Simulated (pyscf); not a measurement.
SnH₂ (SMILES [SnH2]) [singlet] + H₂O (SMILES O) -> O=SnH₂ (SMILES [O]=[SnH2]) + H₂ (SMILES [H][H]), a concerted two-bond exchange (singlet surface; H–O, H–O broken, O–Sn, H–H formed). Optimised with ωB97X-D3(BJ)/def2-SVP in PySCF. Energies in kcal/mol from the separated reactants.

Small-basis levels: PySCF, no dispersion term, spherical d functions. 

### Question
In single points MP2/6-31G*+LANL2DZ puts the saddle at 74.7 kcal/mol and the reaction energy at +13.4 kcal/mol. Should these be trusted to within a few kcal/mol? Compare with ωB97M-D3(BJ)/def2-TZVP.

### Answer
ωB97M-D3(BJ)/def2-TZVP gives ΔE‡ = 85.4 kcal/mol and ΔE = +40.9 kcal/mol. MP2/6-31G*+LANL2DZ lies 10.7 kcal/mol under it in the barrier and 27.5 kcal/mol under it in the reaction energy, so on this step it does not hold to within 3.0 kcal/mol. ωB97M-D3(BJ)/def2-TZVP has limits of its own. On the reactant side the descent ends in an adduct with a O–Sn contact, 15.9 kcal/mol under the separated species and 101.0 kcal/mol under the saddle at ωB97X-D3(BJ)/def2-TZVP. What is counted as formed (O–Sn) is already present as a longer contact in the reactant adduct; forming that adduct is a step of its own. The same reactants have a lower exit, to HO–SnH: [singlet] + H₂ (barrier +7.6 kcal/mol at ωB97M-D3(BJ)/def2-TZVP, against +85.4 kcal/mol here). O=SnH₂ lies 54.1 kcal/mol over its isomer HO–SnH: [singlet] (electronic energy, ωB97M-D3(BJ)/def2-TZVP). This is the saddle that the search found; another between the same sides may lie lower. A restricted solution here is unstable towards spin polarisation, so biradical character is likely and single-reference numbers are less safe. In the def2 sets elements past Kr carry core potentials, without spin-orbit coupling.
